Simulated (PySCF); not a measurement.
Building multiplets from coupling constants

Structure with atom numbers: `[CH2:1]1[CH2:2][C@H:3]2[CH2:4][C@@H:5]12` (H(Xn): hydrogen on atom n). Ha(C4) is cis to C1 on the ring; Ha(C1), Ha(C2) are cis to C4 on the ring; Hb(C4) is trans to C1 on the ring; Hb(C1), Hb(C2) are trans to C4 on the ring.

PySCF calculation with J couplings at B3LYP/pcJ-1 (without the spin–dipole term), shieldings: GIAO PBE0/pcSseg-1 and coordinates at the PBE0-D3(BJ)/def2-SVP level; no solvent model, a single conformation, non-relativistic Hamiltonian, equivalent nuclei averaged.

Shifts are taken against calculated references (same method and geometry level): 1H (σref 31.27) vs TMS.

Spectrometer: 800 MHz for 1H. First-order analysis; couplings under 1 Hz (under 4 Hz in carbon signals) are ignored, and nearly equal couplings are merged; the smaller ones broaden or split the lines further.

(1) What pattern does Ha(C4) show (1H)?

(2) What pattern does Hb(C4) show (1H)?

Results:

(1) A doublet of triplets at δ 0.38: 4.9 Hz to Hb(C4) (1 × 1H, 2 bonds away), 1.3 Hz to H(C3)/H(C5) (2 × 1H, 3 bonds away). Lines in Hz from the centre (relative intensity): +3.8 (1), +2.5 (2), +1.1 (1), -1.1 (1), -2.5 (2), -3.8 (1). The outer lines are 7.5 Hz apart, the sum of the couplings kept, or 0.009 ppm at this field.

(2) A triplet of doublets of triplets at δ 0.62: 6.6 Hz to H(C3)/H(C5) (2 × 1H, 3 bonds away), 4.9 Hz to Ha(C4) (1 × 1H, 2 bonds away), 1.2 Hz to Hb(C1)/Hb(C2) (2 × 1H, 4 bonds away). Lines in Hz from the centre (relative intensity): +10.2 (1), +9.1 (2), +7.8 (1), +5.3 (1), +4.2 (2), +3.6 (2), +3.0 (1), +2.5 (4), +1.2 (2), -1.2 (2), -2.5 (4), -3.0 (1), -3.6 (2), -4.2 (2), -5.3 (1), -7.8 (1), -9.1 (2), -10.2 (1). The outer lines are 20.5 Hz apart, the sum of the couplings kept, or 0.026 ppm at this field.

Unscaled 3J(H,H) at this level run about 10 % above measured values.

Wall times with 13 atoms in the input: PBE0/pcSseg-1 NMR shielding, 6.3 s; B3LYP/pcJ-1 indirect spin-spin coupling, 13 s. They ran on one thread (processor not recorded). Each time covers all that its run computed.
